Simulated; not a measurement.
SiGeCl⁺, triplet in cc-pVDZ: errors against UCCSDT(Q)

Geometry: that of the SiGeCl, quartet, kept fixed.

```yaml
atoms:
  - { symbol: Cl, position_ang: [0.0000, -0.6971, 1.6968] }
  - { symbol: Ge, position_ang: [0.0000, 0.6280, -0.0462] }
  - { symbol: Si, position_ang: [0.0000, -0.7442, -2.0224] }
```

Basis cc-pVDZ. Only valence electrons are correlated (noble-gas cores and the filled d shells of p-block atoms frozen), which leaves 14 electrons in 39 orbitals. Prefix R: restricted or restricted open-shell reference; prefix U: unrestricted. Active spaces: valence = (12e, 11o, short of the full valence) chosen from the atoms' valence shells. No spin–orbit coupling is included, and no scalar relativity.

Full CI isn't at hand for all of this; UCCSDT(Q) serves as the reference, and is uncertain by the last step of the cluster series or more. The frozen core follows each run's orbitals, which can shift R against U totals by a few meV for light atoms and by up to 0.1 eV past Ca.

The UHF ⟨S²⟩ is 2.079, the T1 diagnostic (RCCSD) is 0.0335 and the largest doubles amplitude (RCCSD) is 0.074. The T1 diagnostic (UCCSD) is 0.0335.

```tsv
level	E − E(UHF) (eV)
UMP2	-6.6286
UCCSD	-7.7501
UCCSD(T)	-8.0443
```

Problem. Estimate how far UCCSDT(Q) in cc-pVDZ lies from UCCSD(T). The table doesn't fix it; the size of (T) and the diagnostics are the guide.

Solution. UCCSDT(Q) in cc-pVDZ lies 2.02 kcal/mol below UCCSD(T), which is 30 % of the (T) step (-6.78 kcal/mol). T1 is raised, and the rest is a large part of (T). The miss exceeds 1 kcal/mol.

The other levels:

```
 level  E − E(UCCSDT(Q)) (kcal/mol)  wall time
UCCSDT                         0.68          –
```

Run but not shown, since their state, orbitals or frozen core can't be matched to the reference's or they repeat it: RHF, RMP2, CISD, RCCSD, RCCSD(T), BCCD(T), RCCSDT, RCCSDT(Q), CASSCF (valence space), NEVPT2 (valence space).

Natural occupations of CASSCF (valence space) about the gap: 1.985 1.978 1.962 1.910 1.007 0.985 0.064 0.052 0.037 0.029; effectively unpaired electrons, Σ n²(2−n)², 2.07.

Run times: 120 of the runs behind this (inputs of 3 atoms; 1 unconverged or failed) lasted 1.8 s to 7.8 min of wall time each (median 14 s), on one thread of Intel Xeon Platinum 8488C. For example: BCCD(T)/cc-pVDZ (7 runs), 16 to 55 s each; CCSD(T)/cc-pVDZ (12 runs), 17 to 72 s each; CCSDT(Q)/cc-pVDZ (13 runs), 51 s to 7.8 min each. Launch command: `dft run in.yaml --threads 1 --pin off --events-out ev --progress --plain --max-ram 2393MiB`. The times give a sense of scale, and aren't a controlled comparison. The hosts were shared, so the times are rough. The program was a development build.
